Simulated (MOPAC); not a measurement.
# MNDOD run of CH7AlSi (SMILES [AlH2][CH2][SiH3])

Aim: the electrostatic solvation energy at fixed shape (COSMO, dichloromethane) of CH7AlSi at MNDOD, from 2 runs. The job is set up through an ASE script.

The results are computed with MOPAC 23.2.5.

8 further runs of the same task are left out: 2 that didn't finish, 6 set aside as unsound or not needed.

### Step 1. Starting point

CH7AlSi has 10 atoms, charge 0, and is taken as a singlet. As SMILES, `[AlH2][CH2][SiH3]`. Geometry: a GFN2-xTB relaxation, a rough one for these elements and not checked as a minimum.

Bond lengths: Al1–C2 1.984 Å, C2–Si3 1.909 Å, Al1–H4 1.553 Å, Al1–H5 1.553 Å, C2–H6 1.100 Å, C2–H7 1.100 Å, Si3–H8 1.467 Å, Si3–H9 1.467 Å, Si3–H10 1.468 Å. Some angles: Al1–C2–Si3 115.2°, Al1–C2–H6 110.3°, Al1–C2–H7 110.1°, Si3–C2–H6 107.5°, Si3–C2–H7 107.4°, C2–Al1–H4 123.8°, C2–Al1–H5 123.7°, C2–Si3–H8 109.8°, C2–Si3–H9 109.9°, C2–Si3–H10 110.4°.

### Step 2. Energy and gradient at MNDOD

File job.py:

```python
from ase.calculators.mopac import MOPAC
from ase import Atoms

mol = Atoms(
    ['Al', 'C', 'Si', 'H', 'H', 'H', 'H', 'H', 'H', 'H'],
    positions=[
        [-1.444590, 0.760100, -0.824220],
        [0.368480, -0.032950, -0.687260],
        [0.890700, -0.570290, 1.068600],
        [-2.729500, -0.064850, -1.106130],
        [-1.736280, 2.275370, -0.652510],
        [0.450850, -0.913500, -1.341250],
        [1.122290, 0.680700, -1.051720],
        [-0.043040, -1.581030, 1.577920],
        [0.877880, 0.588200, 1.968830],
        [2.243200, -1.141750, 1.047740],
    ],
)
calc = MOPAC(label="job", method="MNDOD", task="1SCF GRADIENTS PRECISE THREADS=1 AUX(PRECISION=6)")
mol.calc = calc
energy = mol.get_potential_energy()
print("energy / eV: %.6f" % energy)
print("forces (eV/A):")
for sym, f in zip(mol.get_chemical_symbols(), mol.get_forces()):
    print(f"{sym:2s} {f[0]:10.5f} {f[1]:10.5f} {f[2]:10.5f}")
print("dipole (e A):", mol.get_dipole_moment().round(4))
print("heat of formation (kcal/mol): %.4f" % (calc.get_final_heat_of_formation() / 0.0433641153))
```

On the command line:

```bash
$ export ASE_MOPAC_COMMAND="mopac PREFIX.mop > /dev/null 2>&1"
$ python job.py
```

Standard output:

```text
energy / eV: 0.513051
forces (eV/A):
Al   -1.16855    0.48683    0.03585
C    -0.72394    0.02031    1.63148
Si    0.03326   -0.03051    0.05273
H     1.23472    0.53426    0.23621
H     0.46350   -1.27676   -0.11440
H    -0.09974   -0.94953   -0.68602
H     0.67991    0.88944   -0.35322
H     0.59411    0.70747   -0.29393
H    -0.03867   -0.78840   -0.56459
H    -0.97462    0.40690    0.05588
dipole (e A): [ 0.2276 -0.0581 -0.2088]
heat of formation (kcal/mol): 11.8312
```

The calculator wrote job.mop:

```
MNDOD 1SCF GRADIENTS PRECISE THREADS=1 AUX(PRECISION=6) DISP RELSCF=0.0001 
Title: ASE calculation

 Al -1.44459 1 0.7601 1 -0.82422 1
 C  0.36848 1 -0.03295 1 -0.68726 1
 Si 0.8907 1 -0.57029 1 1.0686 1
 H  -2.7295 1 -0.06485 1 -1.10613 1
 H  -1.73628 1 2.27537 1 -0.65251 1
 H  0.45085 1 -0.9135 1 -1.34125 1
 H  1.12229 1 0.6807 1 -1.05172 1
 H  -0.04304 1 -1.58103 1 1.57792 1
 H  0.87788 1 0.5882 1 1.96883 1
 H  2.2432 1 -1.14175 1 1.04774 1
```

It took 0.14 s on 1 thread of Arm Neoverse V2, shared host.

### Step 3. Energy and forces at MNDOD (COSMO dichloromethane)

File mol.xyz:

```xyz
10

Al    -1.444590     0.760100    -0.824220
C      0.368480    -0.032950    -0.687260
Si     0.890700    -0.570290     1.068600
H     -2.729500    -0.064850    -1.106130
H     -1.736280     2.275370    -0.652510
H      0.450850    -0.913500    -1.341250
H      1.122290     0.680700    -1.051720
H     -0.043040    -1.581030     1.577920
H      0.877880     0.588200     1.968830
H      2.243200    -1.141750     1.047740
```

File run.py:

```python
from ase.calculators.mopac import MOPAC
from ase.io import read

atoms = read("mol.xyz")
mopac = MOPAC(label="job", method="MNDOD", task="1SCF GRADIENTS PRECISE EPS=8.93 AUX(PRECISION=9) THREADS=1")
atoms.calc = mopac
energy = atoms.get_potential_energy()
print("energy / eV: %.6f" % energy)
print("forces (eV/A):")
for sym, f in zip(atoms.get_chemical_symbols(), atoms.get_forces()):
    print(f"{sym:2s} {f[0]:10.5f} {f[1]:10.5f} {f[2]:10.5f}")
```

On the command line:

```bash
$ export ASE_MOPAC_COMMAND="mopac PREFIX.mop > /dev/null 2>&1"
$ python run.py
```

Standard output:

```text
energy / eV: 0.187523
forces (eV/A):
Al   -0.87159    0.36891   -0.01679
C    -0.75677    0.00889    1.77930
Si   -0.06670    0.05204   -0.13858
H     1.09534    0.53114    0.24501
H     0.36682   -1.17374   -0.11723
H    -0.11178   -0.95022   -0.69902
H     0.67453    0.90171   -0.36401
H     0.60153    0.65977   -0.26529
H    -0.00468   -0.77959   -0.52078
H    -0.92669    0.38109    0.09739
```

The calculator wrote job.mop:

```
MNDOD 1SCF GRADIENTS PRECISE EPS=8.93 AUX(PRECISION=9) THREADS=1 DISP RELSCF=0.0001 
Title: ASE calculation

 Al -1.44459 1 0.7601 1 -0.82422 1
 C  0.36848 1 -0.03295 1 -0.68726 1
 Si 0.8907 1 -0.57029 1 1.0686 1
 H  -2.7295 1 -0.06485 1 -1.10613 1
 H  -1.73628 1 2.27537 1 -0.65251 1
 H  0.45085 1 -0.9135 1 -1.34125 1
 H  1.12229 1 0.6807 1 -1.05172 1
 H  -0.04304 1 -1.58103 1 1.57792 1
 H  0.87788 1 0.5882 1 1.96883 1
 H  2.2432 1 -1.14175 1 1.04774 1
```

It took 0.5 s on 1 thread of Arm Neoverse V2, shared host.

### Step 4. Outcome

At MNDOD:

```
                                                         quantity          value
                                          gas phase: total energy   -13.30236 Eh
                                         gas phase: dipole moment         1.51 D
                                           gas phase: HOMO energy      -11.33 eV
                                           gas phase: LUMO energy       -0.17 eV
                                         gas phase: HOMO–LUMO gap       11.16 eV
             gas phase: heat of formation at this unrelaxed shape  11.8 kcal/mol
                              gas phase: largest force on an atom     1.785 eV/Å
                             COSMO, dichloromethane: total energy   -13.31432 Eh
                            COSMO, dichloromethane: dipole moment         1.83 D
                              COSMO, dichloromethane: HOMO energy      -11.21 eV
                              COSMO, dichloromethane: LUMO energy        0.11 eV
                            COSMO, dichloromethane: HOMO–LUMO gap       11.32 eV
COSMO, dichloromethane: heat of formation at this unrelaxed shape   4.3 kcal/mol
                 COSMO, dichloromethane: largest force on an atom     1.934 eV/Å
                 energy change from gas to solvent at fixed shape      -0.326 eV
```

The solvent model (COSMO, dichloromethane) lowers the energy by 0.33 eV (−31.4 kJ/mol) at the same shape. It holds the electrostatic part alone, without cavity or dispersion terms. The largest force (COSMO, dichloromethane) is 1.93 eV/Å: the shape isn't a stationary point for this species at this level. The largest force (gas phase) is 1.79 eV/Å: the shape isn't a stationary point for this species at this level.
